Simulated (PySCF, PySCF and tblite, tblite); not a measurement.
# C₂H₇N: conformers and averaged spectra

Aim: find the conformers of C₂H₇N (`CCN`), weigh them, and average their properties.

Computed with tblite 0.8.0 (tight binding) and PySCF 2.14.0 (DFT, with response routines of our own); each step states its level. Atoms count from 0 throughout.

## (1) The molecule as given

10 atoms, charge 0, multiplicity 1; geometry from: MMFF94s geometry.

Bonds of the start (Å): C0–C1 1.51, C0–H3 1.08, C0–H4 1.09, C0–H5 1.11, C1–H6 1.09, C1–H7 1.11, C1–N2 1.47, N2–H8 1.02, N2–H9 1.02.

## (2) GFN2-xTB relaxation, conformer 1

What the job is given:

```
{"job": {"xc": "GFN2-xTB", "basis": "xTB", "kind": "relax"}, "charge": 0, "multiplicity": 1}
C     -1.004500    -0.222900     0.031200
C      0.243400     0.611300     0.205100
N      1.436800    -0.130600    -0.223800
H     -0.968100    -1.139500     0.605000
H     -1.167300    -0.484200    -1.012700
H     -1.892400     0.345500     0.366200
H      0.169300     1.541100    -0.359100
H      0.372600     0.881900     1.273500
H      1.505300    -1.004600     0.293100
H      1.313800    -0.393400    -1.201000
```

Started as:

```bash
OMP_NUM_THREADS=1 python ens_run.py task.json out
```

One launch serves the whole session.

What it wrote:

```text
step      E/eV     max force
  0    -292.61192    1.281
  1    -292.63576    0.256
  2    -292.63919    0.213
  3    -292.64534    0.150
  4    -292.64673    0.113
  5    -292.64817    0.087
  6    -292.64936    0.116
  7    -292.65049    0.105
  8    -292.65116    0.067
  9    -292.65176    0.075
 10    -292.65251    0.106
 11    -292.65335    0.125
 12    -292.65391    0.080
 13    -292.65417    0.058
 14    -292.65432    0.047
 15    -292.65446    0.044
 16    -292.65456    0.038
 17    -292.65456    0.038
 18    -292.65459    0.015
 19    -292.65462    0.012
 20    -292.65463    0.013
 21    -292.65464    0.009
 22    -292.65465    0.008
 23    -292.65465    0.006
 24    -292.65466    0.005
 25    -292.65466    0.003
```

The energy fell by 0.043 eV, and the atoms moved 0.04 Å (root mean square).

GFN2-xTB relaxation, conformer 2:

What the job is given:

```
{"job": {"xc": "GFN2-xTB", "basis": "xTB", "kind": "relax"}, "charge": 0, "multiplicity": 1}
C     -1.137600     0.073100    -0.002500
C      0.256600    -0.455600    -0.204300
N      1.233100     0.366500     0.520900
H     -1.867100    -0.548300    -0.540000
H     -1.241500     1.093000    -0.385100
H     -1.428900     0.087600     1.055200
H      0.321200    -1.483400     0.177900
H      0.515400    -0.474400    -1.256700
H      1.195500     1.319300     0.157100
H      2.162100     0.026800     0.339200
```

What it wrote:

```text
step      E/eV     max force
  0    -292.56746    0.964
  1    -292.58810    0.346
  2    -292.59164    0.252
  3    -292.59588    0.171
  4    -292.59906    0.204
  5    -292.60143    0.190
  6    -292.60266    0.111
  7    -292.60329    0.074
  8    -292.60363    0.056
  9    -292.60384    0.040
 10    -292.60398    0.033
 11    -292.60398    0.033
 12    -292.60404    0.026
 13    -292.60417    0.025
 14    -292.60423    0.025
 15    -292.60436    0.035
 16    -292.60447    0.030
 17    -292.60459    0.028
 18    -292.60468    0.028
 19    -292.60475    0.027
 20    -292.60479    0.021
 21    -292.60483    0.017
 22    -292.60487    0.019
 23    -292.60490    0.016
 24    -292.60493    0.015
 25    -292.60495    0.015
 26    -292.60496    0.014
 27    -292.60499    0.016
 28    -292.60503    0.024
 29    -292.60508    0.024
 30    -292.60513    0.017
 31    -292.60517    0.018
 32    -292.60520    0.021
 33    -292.60524    0.024
 34    -292.60527    0.017
 35    -292.60529    0.012
 36    -292.60531    0.009
 37    -292.60532    0.009
 38    -292.60532    0.007
 39    -292.60533    0.004
 40    -292.60533    0.004
 41    -292.60533    0.003
```

Gain 0.038 eV; displacement 0.04 Å root mean square.

## (3) DFT optimisation, start 1: PBE0-D3(BJ)/def2-SVP

What the job is given:

```
{"job": {"kind": "geom", "xc": "PBE0", "basis": "def2-SVP", "d3": "d3bj", "grid": 1, "maxiter": 40}, "charge": 0, "multiplicity": 1}
C     -1.051330    -0.218413     0.036498
C      0.244813     0.580204     0.202784
N      1.445871    -0.115341    -0.224387
H     -1.008297    -1.138482     0.617733
H     -1.206295    -0.478305    -1.009760
H     -1.902932     0.364935     0.376838
H      0.180991     1.506604    -0.374788
H      0.378515     0.846680     1.254918
H      1.555598    -0.976045     0.302755
H      1.371949    -0.367183    -1.205117
```

What it wrote:

```text
step      E/eV     max force
  0     -3671.13028   0.8535
  1     -3671.15387   0.1855
  2     -3671.15437   0.0062
```

Wall time 3.8 s (1 thread of Arm Neoverse V2, shared host); peak memory 0.31 GiB.

The energy fell by 0.024 eV, and the atoms moved 0.02 Å (root mean square).

## (4) DFT optimisation, start 2: PBE0-D3(BJ)/def2-SVP

What the job is given:

```
{"job": {"kind": "geom", "xc": "PBE0", "basis": "def2-SVP", "d3": "d3bj", "grid": 1, "maxiter": 40}, "charge": 0, "multiplicity": 1}
C     -1.148368     0.077910    -0.009616
C      0.264467    -0.449106    -0.224488
N      1.212982     0.363122     0.522080
H     -1.871888    -0.567156    -0.501164
H     -1.244542     1.082761    -0.416022
H     -1.367713     0.113983     1.053686
H      0.337685    -1.470526     0.160335
H      0.479520    -0.481553    -1.307518
H      1.189852     1.321159     0.187300
H      2.156888     0.014063     0.397160
```

What it wrote:

```text
step      E/eV     max force
  0     -3671.11805   0.8078
  1     -3671.13916   0.1617
  2     -3671.13969   0.0194
```

It took 3.6 s on 1 thread of Arm Neoverse V2, shared host; peak memory 0.32 GiB.

Relaxing gained 0.022 eV and moved the atoms by 0.02 Å on average (rms).

## (5) Shieldings, conformer 1: PBE0/pcSseg-1

What the job is given:

```
{"job": {"xc": "PBE0", "basis": "pcSseg-1", "kind": "nmr", "pop": true}, "charge": 0, "multiplicity": 1}
C     -1.047833    -0.212481     0.038772
C      0.250569     0.569378     0.197933
N      1.458723    -0.111428    -0.224263
H     -1.021338    -1.147650     0.622682
H     -1.219436    -0.484555    -1.016125
H     -1.919865     0.369206     0.379457
H      0.178221     1.518046    -0.361745
H      0.374330     0.863688     1.254594
H      1.568507    -0.983216     0.291799
H      1.387005    -0.376335    -1.205631
```

What it wrote:

```text
coarse grid: 7576 points
cycle   1  E = -134.9401522907  dE =  6.509e-02  |g| = 3.726e-01  |ddm| = 2.467e+00
cycle   2  E = -134.9319191140  dE =  8.233e-03  |g| = 4.316e-01  |ddm| = 6.828e-01
cycle   3  E = -134.9743612009  dE = -4.244e-02  |g| = 3.527e-02  |ddm| = 3.578e-01
cycle   4  E = -134.9745628061  dE = -2.016e-04  |g| = 1.482e-02  |ddm| = 3.184e-02
cycle   5  E = -134.9746091688  dE = -4.636e-05  |g| = 3.922e-03  |ddm| = 1.300e-02
cycle   6  E = -134.9746126375  dE = -3.469e-06  |g| = 4.668e-04  |ddm| = 3.093e-03
final grid: 71016 points
cycle   7  E = -134.9896247931  dE = -1.649e-05  |g| = 6.962e-03  |ddm| = 1.561e-02
cycle   8  E = -134.9896201605  dE =  4.633e-06  |g| = 8.327e-03  |ddm| = 1.165e-02
cycle   9  E = -134.9896365810  dE = -1.642e-05  |g| = 3.159e-04  |ddm| = 6.304e-03
cycle  10  E = -134.9896365972  dE = -1.616e-08  |g| = 1.601e-04  |ddm| = 3.052e-04
cycle  11  E = -134.9896366027  dE = -5.507e-09  |g| = 1.751e-05  |ddm| = 1.210e-04
cycle  12  E = -134.9896366028  dE = -6.185e-11  |g| = 4.890e-06  |ddm| = 1.619e-05
converged SCF energy = -134.9896366028

GIAO shielding tensors (ppm)
atom      isotropic    diamagn.    paramagn.     s11        s22        s33       span
  0 C      159.768     248.929     -89.162    140.904    154.130    184.268     43.364
  1 C      143.686     243.259     -99.573    121.189    143.032    166.836     45.647
  2 N      220.700     315.456     -94.756    194.320    223.969    243.811     49.491
  3 H       30.422      30.451      -0.029     27.537     28.447     35.282      7.744
  4 H       30.422      30.449      -0.027     27.538     28.448     35.281      7.743
  5 H       30.107      29.526       0.581     26.238     27.260     36.823     10.584
  6 H       28.730      29.373      -0.643     23.500     28.454     34.235     10.736
  7 H       28.729      29.374      -0.645     23.499     28.453     34.235     10.737
  8 H       31.205      31.796      -0.591     25.135     28.755     39.726     14.591
  9 H       31.205      31.792      -0.587     25.134     28.756     39.726     14.592
```

Wall time 3.5 s (1 thread of Arm Neoverse V2, shared host); peak memory 0.42 GiB.

Key values: HOMO -6.76 eV, LUMO 1.44 eV; dipole 1.37 D.

## (6) Single-point energy, conformer 1: PBE0/def2-TZVP

Changed since step 5:

```diff
@@ -1,2 +1,2 @@
-{"job": {"xc": "PBE0", "basis": "pcSseg-1", "kind": "nmr", "pop": true}, "charge": 0, "multiplicity": 1}
+{"job": {"xc": "PBE0", "basis": "def2-TZVP", "kind": "sp"}, "charge": 0, "multiplicity": 1}
 C     -1.047833    -0.212481     0.038772
```

What it wrote:

```text
coarse grid: 7576 points
cycle   1  E = -135.0312328133  dE =  5.511e-02  |g| = 3.863e-01  |ddm| = 1.956e+00
cycle   2  E = -135.0179412187  dE =  1.329e-02  |g| = 4.700e-01  |ddm| = 8.367e-01
cycle   3  E = -135.0680290643  dE = -5.009e-02  |g| = 3.982e-02  |ddm| = 4.881e-01
cycle   4  E = -135.0682779037  dE = -2.488e-04  |g| = 1.938e-02  |ddm| = 3.778e-02
cycle   5  E = -135.0683574475  dE = -7.954e-05  |g| = 4.303e-03  |ddm| = 1.407e-02
cycle   6  E = -135.0683616196  dE = -4.172e-06  |g| = 6.437e-04  |ddm| = 3.996e-03
final grid: 71016 points
cycle   7  E = -135.0585021094  dE = -3.816e-05  |g| = 7.053e-03  |ddm| = 2.992e-02
cycle   8  E = -135.0584968807  dE =  5.229e-06  |g| = 8.467e-03  |ddm| = 1.251e-02
cycle   9  E = -135.0585136496  dE = -1.677e-05  |g| = 4.372e-04  |ddm| = 6.956e-03
cycle  10  E = -135.0585136773  dE = -2.775e-08  |g| = 2.419e-04  |ddm| = 4.434e-04
cycle  11  E = -135.0585136899  dE = -1.254e-08  |g| = 2.973e-05  |ddm| = 1.552e-04
cycle  12  E = -135.0585136901  dE = -1.903e-10  |g| = 7.184e-06  |ddm| = 2.804e-05
converged SCF energy = -135.0585136901
```

Wall time 2.4 s (1 thread of Arm Neoverse V2, shared host); peak memory 0.56 GiB.

In short: HOMO -6.85 eV, LUMO 1.08 eV; dipole 1.33 D.

## (7) Shieldings, conformer 2: PBE0/pcSseg-1

What the job is given:

```
{"job": {"xc": "PBE0", "basis": "pcSseg-1", "kind": "nmr", "pop": false}, "charge": 0, "multiplicity": 1}
C     -1.145744     0.070614    -0.008807
C      0.269043    -0.435812    -0.216774
N      1.217690     0.370001     0.528351
H     -1.881621    -0.570116    -0.517379
H     -1.263655     1.091729    -0.408853
H     -1.386401     0.103708     1.064270
H      0.337720    -1.473203     0.154439
H      0.474182    -0.491947    -1.308448
H      1.223683     1.323682     0.169234
H      2.163986     0.016002     0.405720
```

What it wrote:

```text
coarse grid: 7576 points
cycle   1  E = -134.9382137913  dE =  7.138e-02  |g| = 3.796e-01  |ddm| = 2.482e+00
cycle   2  E = -134.9262336163  dE =  1.198e-02  |g| = 4.551e-01  |ddm| = 6.667e-01
cycle   3  E = -134.9735293361  dE = -4.730e-02  |g| = 3.099e-02  |ddm| = 3.600e-01
cycle   4  E = -134.9736754480  dE = -1.461e-04  |g| = 1.455e-02  |ddm| = 2.869e-02
cycle   5  E = -134.9737204621  dE = -4.501e-05  |g| = 3.287e-03  |ddm| = 1.206e-02
cycle   6  E = -134.9737228683  dE = -2.406e-06  |g| = 4.509e-04  |ddm| = 2.472e-03
final grid: 71016 points
cycle   7  E = -134.9891288698  dE = -1.668e-05  |g| = 7.134e-03  |ddm| = 1.568e-02
cycle   8  E = -134.9891235049  dE =  5.365e-06  |g| = 8.680e-03  |ddm| = 1.197e-02
cycle   9  E = -134.9891413944  dE = -1.789e-05  |g| = 3.496e-04  |ddm| = 6.426e-03
cycle  10  E = -134.9891414156  dE = -2.119e-08  |g| = 1.653e-04  |ddm| = 3.471e-04
cycle  11  E = -134.9891414212  dE = -5.637e-09  |g| = 2.475e-05  |ddm| = 1.195e-04
cycle  12  E = -134.9891414214  dE = -1.379e-10  |g| = 4.242e-06  |ddm| = 2.731e-05
converged SCF energy = -134.9891414214

GIAO shielding tensors (ppm)
atom      isotropic    diamagn.    paramagn.     s11        s22        s33       span
  0 C      164.903     246.851     -81.948    149.826    160.649    184.235     34.409
  1 C      144.085     243.835     -99.750    127.877    138.090    166.289     38.411
  2 N      225.587     313.494     -87.907    186.691    235.713    254.356     67.665
  3 H       30.208      29.003       1.205     26.379     27.529     36.715     10.336
  4 H       30.360      29.812       0.548     26.862     28.572     35.645      8.784
  5 H       29.955      29.078       0.877     26.655     27.685     35.525      8.870
  6 H       28.740      29.556      -0.816     24.307     27.911     34.002      9.695
  7 H       28.350      29.956      -1.606     22.977     27.757     34.317     11.340
  8 H       31.499      31.455       0.044     24.969     29.763     39.764     14.795
  9 H       30.756      30.361       0.395     23.569     27.762     40.936     17.367
```

Run time: 2.6 s. Hardware: 1 thread of Arm Neoverse V2, shared host; peak memory 0.42 GiB.

Key values: HOMO -6.72 eV, LUMO 1.49 eV; dipole 1.38 D.

## (8) Single-point energy, conformer 2: PBE0/def2-TZVP

Changed since step 7:

```diff
@@ -1,2 +1,2 @@
-{"job": {"xc": "PBE0", "basis": "pcSseg-1", "kind": "nmr", "pop": false}, "charge": 0, "multiplicity": 1}
+{"job": {"xc": "PBE0", "basis": "def2-TZVP", "kind": "sp"}, "charge": 0, "multiplicity": 1}
 C     -1.145744     0.070614    -0.008807
```

What it wrote:

```text
coarse grid: 7576 points
cycle   1  E = -135.0290050869  dE =  6.143e-02  |g| = 3.934e-01  |ddm| = 1.963e+00
cycle   2  E = -135.0104934472  dE =  1.851e-02  |g| = 4.981e-01  |ddm| = 6.772e-01
cycle   3  E = -135.0670175777  dE = -5.652e-02  |g| = 3.584e-02  |ddm| = 3.853e-01
cycle   4  E = -135.0672017264  dE = -1.841e-04  |g| = 1.979e-02  |ddm| = 3.448e-02
cycle   5  E = -135.0672859289  dE = -8.420e-05  |g| = 3.429e-03  |ddm| = 1.350e-02
cycle   6  E = -135.0672884913  dE = -2.562e-06  |g| = 6.339e-04  |ddm| = 2.621e-03
final grid: 71016 points
cycle   7  E = -135.0583884890  dE = -3.940e-05  |g| = 7.322e-03  |ddm| = 3.199e-02
cycle   8  E = -135.0583822129  dE =  6.276e-06  |g| = 8.987e-03  |ddm| = 1.166e-02
cycle   9  E = -135.0584011055  dE = -1.889e-05  |g| = 5.006e-04  |ddm| = 6.226e-03
cycle  10  E = -135.0584011478  dE = -4.231e-08  |g| = 2.426e-04  |ddm| = 4.671e-04
cycle  11  E = -135.0584011599  dE = -1.214e-08  |g| = 4.157e-05  |ddm| = 1.559e-04
cycle  12  E = -135.0584011603  dE = -3.955e-10  |g| = 7.173e-06  |ddm| = 4.127e-05
converged SCF energy = -135.0584011603
```

Wall time 2.3 s (1 thread of Arm Neoverse V2, shared host); peak memory 0.56 GiB.

This run: HOMO -6.82 eV, LUMO 1.12 eV; dipole 1.30 D.

## (9) Boltzmann average: properties at PBE0/pcSseg-1

What the job is given:

```
{"job": {"study": "conf", "smiles": "CCN", "search": {"seed": 4174, "n_embed": 90, "ff_keep": 14, "window": 4.0, "nmax": 5, "temps": [180, 230, 298.15, 330, 400], "t_ref": 298.15, "order": 0.0005, "geom": true}, "level": {"nmr": {"xc": "PBE0", "basis": "pcSseg-1"}, "sp": {"xc": "PBE0", "basis": "def2-TZVP"}}, "kind": "conf"}, "charge": 0, "multiplicity": 1}
C     -1.145744     0.070614    -0.008807
C      0.269043    -0.435812    -0.216774
N      1.217690     0.370001     0.528351
H     -1.881621    -0.570116    -0.517379
H     -1.263655     1.091729    -0.408853
H     -1.386401     0.103708     1.064270
H      0.337720    -1.473203     0.154439
H      0.474182    -0.491947    -1.308448
H      1.223683     1.323682     0.169234
H      2.163986     0.016002     0.405720
```

What it wrote:

```text
conformer  sym    E(xTB)   E(DFT)   G(298.15 K)  weight  dipole/D
    1     Cs      0.000    0.000    0.493   0.3032    1.326
    2     C1      1.086    0.104    0.000   0.6968    1.303

mean shielding (ppm) by class
class atoms           180 K      230 K   298.15 K      330 K      400 K
  0 C  0            163.372    163.356    163.346    163.343    163.338
  1 C  1            143.966    143.965    143.964    143.964    143.963
  2 N  2             224.13    224.115    224.105    224.102    224.098
  3 H  3,4,5         30.217     30.217     30.217     30.218     30.218
  4 H  6,7             28.6     28.601     28.601     28.601     28.601
  5 H  8,9            31.15     31.151     31.151     31.151     31.151
```

Run time: 11 s. Hardware: 1 thread of Arm Neoverse V2, shared host. This counts the runs that the step sums up.

The search (ETKDG and KDG, MMFF94s, GFN2-xTB) embedded 90 structures, kept 2 distinct ones after the force field and 2 after xTB; 2 were carried on (window 4.0 kcal/mol at the search's own energies). Energies: PBE0/def2-TZVP with D3(BJ).

The conformers at 298 K:

```
no.  group  mirror pair  ΔE xTB  ΔE DFT    ΔG  weight (%)  μ (D)  C0–C1–N2–H8 (°)      A, B, C (GHz)
  1     Cs           no    0.00    0.00  0.49        30.3   1.33              -58  32.04, 8.81, 7.87
  2     C1          yes    1.09    0.10  0.00        69.7   1.30              -64  32.85, 8.99, 7.90
```

Energies in kcal/mol. ΔG holds xTB vibrations and rotation, symmetry numbers and mirror pairs.

Weights (%) by temperature:

```
no.  180 K  230 K  298 K  330 K  400 K
  2   70.2   69.9   69.7   69.6   69.5
  1   29.8   30.1   30.3   30.4   30.5
```

Other ways of weighting, at the same temperature:

```
                      scheme    2   1  mean μ (D)
             DFT free energy   70  30        1.31
DFT energy, symmetry counted   63  37        1.31
            DFT energy alone   46  54        1.32
xTB energy, symmetry counted   24  76        1.32
             xTB free energy   30  70        1.32
       lowest conformer only  100   0        1.30
               equal weights   50  50        1.31
```

Shifts against references run at the same level (¹³C TMS 184.4, ¹H TMS 31.27, ¹⁵N NH3 265.7 ppm of shielding), by class of atoms, at 298 K:

```
     atoms                         environment  no. 2  no. 1  average
        C1                 sp3 CH2 bonded to N   40.3   40.7     40.4
        C0                       methyl carbon   19.5   24.6     21.1
    H6, H7  hydrogen on an sp3 CH2 bonded to N   2.72   2.54     2.67
H3, H4, H5         hydrogen on a methyl carbon   1.09   0.95     1.05
    H8, H9       hydrogen on an amine nitrogen   0.14   0.06     0.12
        N2                      amine nitrogen   40.1   45.0     41.6
```

Effective distances for nuclear Overhauser effects, ⟨r⁻⁶⟩^(−1/6) over all pairs of two classes (Å): H6···H8 2.52; H3···H6 2.62; H3···H8 3.07.

## (10) Shieldings, conformer 1: PBE0/pcSseg-1 in cyclohexane

What the job is given:

```
{"job": {"xc": "PBE0", "basis": "pcSseg-1", "solvent": "cyclohexane", "kind": "nmr", "pop": false}, "charge": 0, "multiplicity": 1}
C     -1.047833    -0.212481     0.038772
C      0.250569     0.569378     0.197933
N      1.458723    -0.111428    -0.224263
H     -1.021338    -1.147650     0.622682
H     -1.219436    -0.484555    -1.016125
H     -1.919865     0.369206     0.379457
H      0.178221     1.518046    -0.361745
H      0.374330     0.863688     1.254594
H      1.568507    -0.983216     0.291799
H      1.387005    -0.376335    -1.205631
```

What it wrote:

```text
coarse grid: 7576 points
cycle   1  E = -134.9439609441  dE =  6.144e-02  |g| = 3.664e-01  |ddm| = 2.467e+00
cycle   2  E = -134.9368282895  dE =  7.133e-03  |g| = 4.201e-01  |ddm| = 6.461e-01
cycle   3  E = -134.9769450390  dE = -4.012e-02  |g| = 3.253e-02  |ddm| = 3.351e-01
cycle   4  E = -134.9771119837  dE = -1.669e-04  |g| = 1.407e-02  |ddm| = 2.831e-02
cycle   5  E = -134.9771534471  dE = -4.146e-05  |g| = 3.748e-03  |ddm| = 1.203e-02
cycle   6  E = -134.9771566332  dE = -3.186e-06  |g| = 3.892e-04  |ddm| = 2.883e-03
final grid: 71016 points
cycle   7  E = -134.9921513919  dE = -1.668e-05  |g| = 6.897e-03  |ddm| = 1.551e-02
cycle   8  E = -134.9921471995  dE =  4.192e-06  |g| = 8.166e-03  |ddm| = 1.131e-02
cycle   9  E = -134.9921629351  dE = -1.574e-05  |g| = 3.035e-04  |ddm| = 6.064e-03
cycle  10  E = -134.9921629498  dE = -1.471e-08  |g| = 1.556e-04  |ddm| = 2.861e-04
cycle  11  E = -134.9921629550  dE = -5.188e-09  |g| = 1.661e-05  |ddm| = 1.143e-04
cycle  12  E = -134.9921629551  dE = -5.474e-11  |g| = 4.101e-06  |ddm| = 1.450e-05
converged SCF energy = -134.9921629551

GIAO shielding tensors (ppm)
atom      isotropic    diamagn.    paramagn.     s11        s22        s33       span
  0 C      160.448     248.935     -88.487    141.636    155.021    184.686     43.050
  1 C      143.908     243.295     -99.387    121.315    143.247    167.162     45.847
  2 N      223.242     316.144     -92.902    196.026    227.481    246.220     50.194
  3 H       30.378      30.414      -0.036     27.439     28.406     35.289      7.850
  4 H       30.377      30.411      -0.033     27.439     28.407     35.287      7.849
  5 H       30.111      29.500       0.611     26.227     27.253     36.853     10.626
  6 H       28.719      29.389      -0.670     23.459     28.462     34.236     10.777
  7 H       28.718      29.391      -0.672     23.458     28.461     34.236     10.778
  8 H       31.059      31.790      -0.731     24.930     28.475     39.773     14.844
  9 H       31.057      31.785      -0.728     24.927     28.472     39.773     14.846
```

Run time: 2.9 s. Hardware: 1 thread of Arm Neoverse V2, shared host; peak memory 0.44 GiB.

This run: HOMO -6.78 eV, LUMO 1.55 eV; dipole 1.49 D.

## (11) Single-point energy, conformer 1: PBE0/def2-TZVP in cyclohexane

Changed since step 10:

```diff
@@ -1,2 +1,2 @@
-{"job": {"xc": "PBE0", "basis": "pcSseg-1", "solvent": "cyclohexane", "kind": "nmr", "pop": false}, "charge": 0, "multiplicity": 1}
+{"job": {"xc": "PBE0", "basis": "def2-TZVP", "solvent": "cyclohexane", "kind": "sp"}, "charge": 0, "multiplicity": 1}
 C     -1.047833    -0.212481     0.038772
```

What it wrote:

```text
coarse grid: 7576 points
cycle   1  E = -135.0351023588  dE =  5.138e-02  |g| = 3.803e-01  |ddm| = 1.956e+00
cycle   2  E = -135.0232281377  dE =  1.187e-02  |g| = 4.580e-01  |ddm| = 7.683e-01
cycle   3  E = -135.0706510383  dE = -4.742e-02  |g| = 3.714e-02  |ddm| = 4.465e-01
cycle   4  E = -135.0708609533  dE = -2.099e-04  |g| = 1.872e-02  |ddm| = 3.418e-02
cycle   5  E = -135.0709347636  dE = -7.381e-05  |g| = 4.039e-03  |ddm| = 1.314e-02
cycle   6  E = -135.0709384616  dE = -3.698e-06  |g| = 5.468e-04  |ddm| = 3.316e-03
final grid: 71016 points
cycle   7  E = -135.0610626833  dE = -3.830e-05  |g| = 6.983e-03  |ddm| = 2.984e-02
cycle   8  E = -135.0610578881  dE =  4.795e-06  |g| = 8.307e-03  |ddm| = 1.205e-02
cycle   9  E = -135.0610739562  dE = -1.607e-05  |g| = 4.286e-04  |ddm| = 6.652e-03
cycle  10  E = -135.0610739824  dE = -2.618e-08  |g| = 2.381e-04  |ddm| = 4.119e-04
cycle  11  E = -135.0610739945  dE = -1.213e-08  |g| = 2.754e-05  |ddm| = 1.485e-04
cycle  12  E = -135.0610739946  dE = -1.634e-10  |g| = 6.204e-06  |ddm| = 2.587e-05
converged SCF energy = -135.0610739946
```

Run time: 2.7 s. Hardware: 1 thread of Arm Neoverse V2, shared host; peak memory 0.58 GiB.

In short: HOMO -6.86 eV, LUMO 1.20 eV; dipole 1.47 D.

(Continued in part 2 of 3.)
